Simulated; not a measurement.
Species: C$_{2}$H$_{5}$Cl$_{3}$Si, net charge 0, singlet state. 
Coordinates optimised at B3LYP-D3(BJ)/def2-TZVP:
```
C
H 1 1.0939
H 1 1.0939 2 106.54
C 1 1.5327 2 110.98 3 -120.92
H 4 1.0906 1 111.28 2 -60.72
H 4 1.0906 5 107.82 1 122.31
H 4 1.0908 5 107.85 6 116.22
Si 1 1.8535 2 106.80 3 113.87
Cl 8 2.0504 1 110.46 2 -56.85
Cl 8 2.0521 1 110.69 2 -176.93
Cl 8 2.0521 1 110.69 2 63.24
```


Wanted: enthalpy of formation at 298 K (from the atomisation energy, B3LYP-D3(BJ)/def2-TZVP harmonic zero-point and thermal terms from the program, and the atoms' enthalpies of formation in the G2/97 table, which holds older values for B and Si; no spin-orbit terms, and no core term in the frozen-core levels), in kJ/mol. Cores are frozen in the correlated levels unless marked. Open shells are spin-unrestricted. Spin-orbit coupling is left out. Non-relativistic unless marked X2C. The coupled-cluster limit lacks core correlation, which all-electron functionals hold. CBS(X,Y): correlation extrapolated as X^-3; Hartree-Fock from the larger set.

| level | program | enthalpy of formation at 298 K (kJ/mol) |
|---|---|---|
| HF/aug-cc-pV(D+d)Z | unnamed code | 452.0 |
| HF/cc-pV(D+d)Z | unnamed code | 465.2 |

Question: What does CCSD(T)/CBS(cc-pV(T+d)Z,cc-pV(Q+d)Z) give?

Answer: -602.8 kJ/mol
